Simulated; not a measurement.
**Molecular dynamics of H$_{2}$LiOSi, charge +1**

Input file:

```yaml
crystal:
  periodic: [false, false, false]
  atoms:
    - { symbol: Li, position_ang: [-1.969353, -0.321775, 1.708305] }
    - { symbol: O, position_ang: [-0.681732, -0.036266, 0.561764] }
    - { symbol: Si, position_ang: [0.513645, 0.043828, -0.429479] }
    - { symbol: H, position_ang: [0.863735, -0.9531, -1.470172] }
    - { symbol: H, position_ang: [1.188182, 1.308846, -0.341535] }
total_charge: 1
basis:
  gaussian: { orbitals: "6-31G*" }
hamiltonian:
  xc: pbe0
md:
  timestep: 0.5
  n_steps: 266
  ensemble: nve_milne
  temperature: 1000.0
  initial_velocities: maxwell_boltzmann
  seed: 390218
```

Command:

```bash
$ dft run input.yaml --threads 1 --pin off --max-ram 2048MiB --backend cpu --events-out ev --progress --plain --runs-dir out
```

It goes on from the last frame of an earlier run, with new velocities.

Output, in part (one step line in 9, the closing report, with atoms numbered from 0):

```
md step     0: t =     0.00 fs  T =  1000.0 K  F+E_penalty+E_count = -10150.23078230 eV  E_kin = 0.387780 eV  conserved = -10149.84300230 eV  (23 SCF iters)
md step     9: t =     4.50 fs  T =   300.0 K  F+E_penalty+E_count = -10149.95949527 eV  E_kin = 0.116344 eV  conserved = -10149.84315098 eV  (22 SCF iters)
md step    18: t =     9.00 fs  T =   487.8 K  F+E_penalty+E_count = -10150.03228145 eV  E_kin = 0.189168 eV  conserved = -10149.84311301 eV  (22 SCF iters)
md step    27: t =    13.50 fs  T =   774.5 K  F+E_penalty+E_count = -10150.14350702 eV  E_kin = 0.300340 eV  conserved = -10149.84316730 eV  (23 SCF iters)
md step    36: t =    18.00 fs  T =   808.2 K  F+E_penalty+E_count = -10150.15654559 eV  E_kin = 0.313398 eV  conserved = -10149.84314715 eV  (23 SCF iters)
md step    45: t =    22.50 fs  T =   927.1 K  F+E_penalty+E_count = -10150.20263455 eV  E_kin = 0.359528 eV  conserved = -10149.84310629 eV  (23 SCF iters)
md step    54: t =    27.00 fs  T =   373.2 K  F+E_penalty+E_count = -10149.98788030 eV  E_kin = 0.144720 eV  conserved = -10149.84316005 eV  (21 SCF iters)
md step    63: t =    31.50 fs  T =   386.0 K  F+E_penalty+E_count = -10149.99285416 eV  E_kin = 0.149683 eV  conserved = -10149.84317074 eV  (23 SCF iters)
md step    72: t =    36.00 fs  T =   436.3 K  F+E_penalty+E_count = -10150.01234632 eV  E_kin = 0.169206 eV  conserved = -10149.84314011 eV  (23 SCF iters)
md step    81: t =    40.50 fs  T =   688.9 K  F+E_penalty+E_count = -10150.11031883 eV  E_kin = 0.267160 eV  conserved = -10149.84315873 eV  (22 SCF iters)
md step    90: t =    45.00 fs  T =   975.6 K  F+E_penalty+E_count = -10150.22149996 eV  E_kin = 0.378326 eV  conserved = -10149.84317368 eV  (23 SCF iters)
md step    99: t =    49.50 fs  T =   460.0 K  F+E_penalty+E_count = -10150.02149841 eV  E_kin = 0.178361 eV  conserved = -10149.84313727 eV  (22 SCF iters)
md step   108: t =    54.00 fs  T =   254.5 K  F+E_penalty+E_count = -10149.94181977 eV  E_kin = 0.098684 eV  conserved = -10149.84313543 eV  (23 SCF iters)
md step   117: t =    58.50 fs  T =   471.9 K  F+E_penalty+E_count = -10150.02616778 eV  E_kin = 0.183004 eV  conserved = -10149.84316342 eV  (22 SCF iters)
md step   126: t =    63.00 fs  T =   573.1 K  F+E_penalty+E_count = -10150.06537349 eV  E_kin = 0.222233 eV  conserved = -10149.84314077 eV  (22 SCF iters)
md step   135: t =    67.50 fs  T =   925.3 K  F+E_penalty+E_count = -10150.20195561 eV  E_kin = 0.358829 eV  conserved = -10149.84312704 eV  (22 SCF iters)
md step   144: t =    72.00 fs  T =   683.7 K  F+E_penalty+E_count = -10150.10827419 eV  E_kin = 0.265120 eV  conserved = -10149.84315447 eV  (23 SCF iters)
md step   153: t =    76.50 fs  T =   191.5 K  F+E_penalty+E_count = -10149.91739135 eV  E_kin = 0.074248 eV  conserved = -10149.84314310 eV  (24 SCF iters)
md step   162: t =    81.00 fs  T =   546.1 K  F+E_penalty+E_count = -10150.05489762 eV  E_kin = 0.211764 eV  conserved = -10149.84313388 eV  (22 SCF iters)
md step   171: t =    85.50 fs  T =   707.0 K  F+E_penalty+E_count = -10150.11733466 eV  E_kin = 0.274170 eV  conserved = -10149.84316506 eV  (22 SCF iters)
md step   180: t =    90.00 fs  T =   722.9 K  F+E_penalty+E_count = -10150.12349093 eV  E_kin = 0.280331 eV  conserved = -10149.84316007 eV  (22 SCF iters)
md step   189: t =    94.50 fs  T =   757.3 K  F+E_penalty+E_count = -10150.13683509 eV  E_kin = 0.293683 eV  conserved = -10149.84315159 eV  (23 SCF iters)
md step   198: t =    99.00 fs  T =   446.6 K  F+E_penalty+E_count = -10150.01633878 eV  E_kin = 0.173171 eV  conserved = -10149.84316747 eV  (21 SCF iters)
md step   207: t =   103.50 fs  T =   372.6 K  F+E_penalty+E_count = -10149.98763675 eV  E_kin = 0.144481 eV  conserved = -10149.84315555 eV  (23 SCF iters)
md step   216: t =   108.00 fs  T =   643.9 K  F+E_penalty+E_count = -10150.09281605 eV  E_kin = 0.249679 eV  conserved = -10149.84313681 eV  (23 SCF iters)
md step   225: t =   112.50 fs  T =   994.1 K  F+E_penalty+E_count = -10150.22862582 eV  E_kin = 0.385487 eV  conserved = -10149.84313922 eV  (23 SCF iters)
md step   234: t =   117.00 fs  T =   949.1 K  F+E_penalty+E_count = -10150.21116308 eV  E_kin = 0.368028 eV  conserved = -10149.84313548 eV  (22 SCF iters)
md step   243: t =   121.50 fs  T =   481.1 K  F+E_penalty+E_count = -10150.02969224 eV  E_kin = 0.186551 eV  conserved = -10149.84314144 eV  (22 SCF iters)
md step   252: t =   126.00 fs  T =   374.2 K  F+E_penalty+E_count = -10149.98828138 eV  E_kin = 0.145123 eV  conserved = -10149.84315845 eV  (22 SCF iters)
md step   261: t =   130.50 fs  T =   781.5 K  F+E_penalty+E_count = -10150.14622153 eV  E_kin = 0.303068 eV  conserved = -10149.84315348 eV  (23 SCF iters)
md step   266: t =   133.00 fs  T =   799.4 K  F+E_penalty+E_count = -10150.15314290 eV  E_kin = 0.309987 eV  conserved = -10149.84315619 eV  (24 SCF iters)
Total energy: -10150.15319786 eV, -373.0112500004 hartree
Atom 0 at    -2.004006    -0.215332     1.695829 Å, force     0.017406    -0.015897    -0.008177 eV/Å
Atom 1 at    -0.652843    -0.161718     0.558114 Å, force    -0.554022     0.525754     0.505433 eV/Å
Atom 2 at     0.500071     0.090576    -0.425358 Å, force     1.008375     1.119643    -0.263775 eV/Å
Atom 3 at     0.937062    -1.122459    -1.071670 Å, force     0.466233    -0.401020    -0.599312 eV/Å
Atom 4 at     1.273121     1.434037    -0.711013 Å, force    -0.937993    -1.228481     0.365830 eV/Å
Dipole moment:    -0.847473     0.029556     0.700350 e Å
```

The run went to its last step. The conserved energy stayed within 0.036 meV per atom of its start (net change -0.031 meV per atom), so the integration is sound. A run of 0.13 ps of so small a system gives no equilibrium averages. Limits of this set-up: the dipole of an ion depends on the origin.

The same pairs are bonded in the first frame and the last. Pairs count as bonded within 1.25 times the sum of covalent radii (0.12 Å more for H–H).

Last frame:

```xyz
5
Properties=species:S:1:pos:R:3
Li -2.004 -0.215 1.696
O -0.653 -0.162 0.558
Si 0.500 0.091 -0.425
H 0.937 -1.123 -1.072
H 1.273 1.434 -0.711
```

The run took 2.8 min on 1 CPU thread of a shared host.
